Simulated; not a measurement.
Computed with an electronic-structure code.

A structure relaxed at PBE0-D4/def2-TZVP, charge 0, multiplicity 1:

```tsv
atom	x (Å)	y (Å)	z (Å)
F1	-0.9460	-0.4836	1.7888
C2	-0.7565	-0.3396	0.4309
C3	0.4185	-1.0564	-0.1678
C4	0.9560	0.0709	-0.6377
C5	-0.0722	0.9806	-0.0096
H6	-1.7186	-0.5330	-0.0533
H7	0.6750	-2.1059	-0.2382
H8	1.8035	0.2759	-1.2816
H9	0.2866	1.5596	0.8433
H10	-0.6462	1.6316	-0.6749
```

(1) Give its formula and SMILES.

(2) Summarise the bond lengths by kind.

Answers

(1) C4H5F, `FC1C=CC1`.

(2) 1 × C–F 1.379 Å; 4 × C–C 1.334 to 1.551 Å; 5 × C–H 1.083 to 1.094 Å.

Wall times of runs on this molecule (10 atoms): PBE0-D4/def2-TZVP relaxation, 47 s; PBE0-D4/def2-TZVP vibrational analysis, 3.6 min. They ran on 2 threads (processor not recorded). The program was a development build.
